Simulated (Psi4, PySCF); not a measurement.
dihydrogen (H$_{2}$), singlet, at the geometry of the source list. Base run: B3LYP/def2-SVP, TDDFT in PySCF.

Input for PySCF:
```python
from pyscf import gto, scf, dft, tdscf

mol = gto.Mole()
mol.atom = '''
    H     0.00000000    0.00000000    0.36858300
    H     0.00000000    0.00000000   -0.36858300
'''
mol.basis = 'def2-svp'
mol.verbose = 3
mol.build()

mf = dft.RKS(mol)
mf.xc = 'b3lyp'
mf.kernel()
td = mf.TDDFT()
td.nstates = 5
td.kernel()
td.analyze()
```

Programs used: Psi4, PySCF; a row that names a program was run with it.

Variants of this job, named by their change:

```csv
change,first excitation (eV),oscillator strength of the first,second (eV)
base,13.49,0.498,21.16
basis = def2-TZVP,12.96,0.462,17.37
functional = m062x,13.62,0.500,20.88
functional = camb3lyp,13.48,0.502,21.16
nstates = 2,13.49,0.498,21.16
basis = 6-31G,14.80,0.613,28.47
code = psi4,13.50,0.498,21.17
states = triplets; response = Tamm-Dancoff,10.47,-,17.17
basis = 6-31+G*,14.80,0.613,28.47
functional = pbe,13.35,0.490,21.11
```

An iterative solver can miss low states, so a row lists the states that it found.
